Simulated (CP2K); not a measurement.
# AM1 run of C2H5O− (ethanolate)

Aim: the energy change on altering one bond length of C2H5O− (ethanolate) at AM1, from 2 runs. 

The results are computed with CP2K 2026.2.

3 further runs of the same task are left out: 2 that didn't finish, 1 set aside as unsound or not needed.

### Step 1. Starting point

C2H5O−: 8 atoms, total charge -1, spin state singlet. SMILES: `CC[O-]`. The coordinates come from a PBE0-D4/def2-TZVPD relaxation.

Bond lengths: C1–C2 1.548 Å, C2–O3 1.325 Å, C1–H4 1.103 Å, C1–H5 1.097 Å, C1–H6 1.097 Å, C2–H7 1.138 Å, C2–H8 1.138 Å. Some angles: C1–C2–O3 114.4°, C1–C2–H7 104.5°, C1–C2–H8 104.5°, O3–C2–H7 114.8°, O3–C2–H8 114.8°, C2–C1–H4 112.2°, C2–C1–H5 109.5°, C2–C1–H6 109.5°, H7–C2–H8 102.5°, H4–C1–H5 108.9°.

### Step 2. The energy at AM1

job.inp reads:

```
&GLOBAL
  PROJECT_NAME job
  RUN_TYPE ENERGY
  PRINT_LEVEL MEDIUM
&END GLOBAL

&FORCE_EVAL
  METHOD QUICKSTEP
  &DFT
    CHARGE -1
    MULTIPLICITY 1
    &QS
      METHOD AM1
      EPS_DEFAULT 1.0E-10
      &SE
        &COULOMB
          CUTOFF [angstrom] 50
          RC_RANGE [angstrom] 0
        &END COULOMB
        &EXCHANGE
          CUTOFF [angstrom] 50
          RC_RANGE [angstrom] 0
        &END EXCHANGE
      &END SE
    &END QS
    &POISSON
      PERIODIC NONE
      POISSON_SOLVER ANALYTIC
    &END POISSON
    &SCF
      SCF_GUESS ATOMIC
      EPS_SCF 1.0E-07
      MAX_SCF 150
      ADDED_MOS 8
      &DIAGONALIZATION
        ALGORITHM STANDARD
      &END DIAGONALIZATION
      &MIXING
        METHOD DIRECT_P_MIXING
        ALPHA 0.4
      &END MIXING
    &END SCF
    &PRINT
      &MOMENTS
        PERIODIC F
        REFERENCE COM
        MAX_MOMENT 1
      &END MOMENTS
      &MO ON
        ENERGIES T
        OCCUPATION_NUMBERS T
        NDIGITS 6
        &EACH
          QS_SCF 0
        &END EACH
        ADD_LAST NUMERIC
      &END MO
      &HIRSHFELD OFF
      &END HIRSHFELD
    &END PRINT
  &END DFT
  &SUBSYS
    &CELL
      ABC [angstrom] 19.2 18.8 18.3
      PERIODIC NONE
    &END CELL
    &COORD
      C     -0.440680     0.576090    -0.258010
      C      0.455590    -0.573780     0.261950
      O      1.696460    -0.210870     0.553250
      H     -1.463760     0.234370    -0.488810
      H      0.003400     1.006710    -1.163790
      H     -0.492690     1.370710     0.496300
      H      0.369470    -1.383990    -0.532330
      H     -0.127780    -1.019260     1.131420
    &END COORD
    &TOPOLOGY
      &CENTER_COORDINATES
      &END CENTER_COORDINATES
    &END TOPOLOGY
  &END SUBSYS
&END FORCE_EVAL
```

Started as:

```bash
$ OMP_NUM_THREADS=1 cp2k.psmp -i job.inp -o job.out
```

Output:

```text
CP2K| version string:                                       CP2K version 2026.2
[...]
 GLOBAL| Method name                                                        CP2K
[...]
 GLOBAL| Run type                                                         ENERGY
[...]
 *** WARNING in qs_environment.F:2210 :: More added MOs requested than     ***
 *** available. The full set of unoccupied MOs will be used. Use           ***
 *** 'ADDED_MOS -1' to always use all available MOs and to get rid of this ***
[...]
                             - Atoms:                                          8
[...]
                             - Spherical basis functions:                     17
[...]
 Number of electrons:                                                         20
[...]
     1 P_Mix/Diag. 0.40E+00    0.0     0.77595423       -18.7270210100 -1.87E+01
[...]
    20 DIIS/Diag.  0.55E-07    0.0     0.00000007       -23.7165874065 -2.49E-14
  *** SCF run converged in    20 steps ***
  Core-core repulsion energy [eV]:                           1001.84384206806578
  Core Hamiltonian energy [eV]:                             -1058.87442432637363
  Two-electron integral energy [eV]:                        -1176.66116285697035
  Electronic energy [eV]:                                   -1647.20500575485880
  Total energy [eV]:                                         -645.36116368679313
  Atomic reference energy [eV]:                               643.41372975280422
  Heat of formation [kcal/mol]:                               -44.90889694233596
[...]
 SE_DIPOLE| Moment [Debye]          3.40861771      -0.94167424       1.22519766
 SE_DIPOLE| Derivative [a.u.]       0.00000000       0.00000000       0.00000000
 ENERGY| Total FORCE_EVAL ( QS ) energy [hartree]            -23.716587406535009
[...]
```

Wall time 0.22 s (1 thread of Arm Neoverse V2, shared host).

### Step 3. The distorted shape, same level

run.inp reads:

```
&FORCE_EVAL
  METHOD QUICKSTEP
  &DFT
    CHARGE -1
    MULTIPLICITY 1
    &QS
      METHOD AM1
      EPS_DEFAULT 1.0E-10
      &SE
        &COULOMB
          CUTOFF [angstrom] 50
          RC_RANGE [angstrom] 0
        &END COULOMB
        &EXCHANGE
          CUTOFF [angstrom] 50
          RC_RANGE [angstrom] 0
        &END EXCHANGE
      &END SE
    &END QS
    &POISSON
      PERIODIC NONE
      POISSON_SOLVER ANALYTIC
    &END POISSON
    # self-consistent field
    &SCF
      SCF_GUESS ATOMIC
      EPS_SCF 1.0E-07
      MAX_SCF 150
      ADDED_MOS 8
      &DIAGONALIZATION
        ALGORITHM STANDARD
      &END DIAGONALIZATION
      &MIXING
        METHOD DIRECT_P_MIXING
        ALPHA 0.4
      &END MIXING
    &END SCF
    # extra output
    &PRINT
      &MOMENTS
        PERIODIC F
        REFERENCE COM
        MAX_MOMENT 1
      &END MOMENTS
      &MO ON
        ENERGIES T
        OCCUPATION_NUMBERS T
        NDIGITS 6
        &EACH
          QS_SCF 0
        &END EACH
        ADD_LAST NUMERIC
      &END MO
      &HIRSHFELD OFF
      &END HIRSHFELD
    &END PRINT
  &END DFT
  &SUBSYS
    # vacuum box
    &CELL
      ABC [angstrom] 19.9 19.7 18.7
      PERIODIC NONE
    &END CELL
    &COORD
      C     -1.157672     1.495955    -0.673964
      C      0.455590    -0.573780     0.261950
      O      1.696460    -0.210870     0.553250
      H     -2.180752     1.154235    -0.904764
      H     -0.713592     1.926575    -1.579744
      H     -1.209682     2.290575     0.080346
      H      0.369470    -1.383990    -0.532330
      H     -0.127780    -1.019260     1.131420
    &END COORD
    &TOPOLOGY
      &CENTER_COORDINATES
      &END CENTER_COORDINATES
    &END TOPOLOGY
  &END SUBSYS
&END FORCE_EVAL

&GLOBAL
  PROJECT run
  RUN_TYPE ENERGY
  PRINT_LEVEL MEDIUM
&END GLOBAL
```

Started as:

```bash
$ OMP_NUM_THREADS=1 cp2k.psmp run.inp > run.out
```

Output:

```text
CP2K| version string:                                       CP2K version 2026.2
[...]
 GLOBAL| Method name                                                        CP2K
[...]
 GLOBAL| Run type                                                         ENERGY
[...]
 *** WARNING in qs_environment.F:2210 :: More added MOs requested than     ***
 *** available. The full set of unoccupied MOs will be used. Use           ***
 *** 'ADDED_MOS -1' to always use all available MOs and to get rid of this ***
[...]
                             - Atoms:                                          8
[...]
                             - Spherical basis functions:                     17
[...]
 Number of electrons:                                                         20
[...]
     1 P_Mix/Diag. 0.40E+00    0.0     0.81906817       -18.9135429929 -1.89E+01
[...]
    20 DIIS/Diag.  0.67E-07    0.0     0.00000007       -23.5852750810  1.42E-14
  *** SCF run converged in    20 steps ***
  Core-core repulsion energy [eV]:                            851.73362254893084
  Core Hamiltonian energy [eV]:                             -1046.41072433370505
  Two-electron integral energy [eV]:                         -894.22174361423060
  Electronic energy [eV]:                                   -1493.52159614082029
  Total energy [eV]:                                         -641.78797359188945
  Atomic reference energy [eV]:                               643.41372975280422
  Heat of formation [kcal/mol]:                                37.49083068217289
[...]
 SE_DIPOLE| Moment [Debye]         -0.79284692       3.10045125      -0.91665483
 SE_DIPOLE| Derivative [a.u.]       0.00000000       0.00000000       0.00000000
 ENERGY| Total FORCE_EVAL ( QS ) energy [hartree]            -23.585275081012000
[...]
```

Wall time 0.22 s (1 thread of Arm Neoverse V2, shared host).

### Step 4. What came out

Level: AM1.

```
                                                         quantity           value
                                        first shape: total energy    -23.71659 Eh
                                         first shape: HOMO energy        -2.14 eV
                                         first shape: LUMO energy         9.61 eV
                                       first shape: HOMO–LUMO gap        11.74 eV
                                   first shape: heat of formation  -44.9 kcal/mol
                                    distorted shape: total energy    -23.58528 Eh
                                     distorted shape: HOMO energy        -1.21 eV
                                     distorted shape: LUMO energy         5.54 eV
                                   distorted shape: HOMO–LUMO gap         6.75 eV
                               distorted shape: heat of formation   37.5 kcal/mol
energy change with the C1–C2 bond stretched from 1.548 to 2.786 Å        3.573 eV
```

With the C1–C2 bond stretched from 1.548 to 2.786 Å the energy rises by 3.57 eV (345 kJ/mol). The first shape isn't relaxed at this level, so the change isn't measured from a minimum.
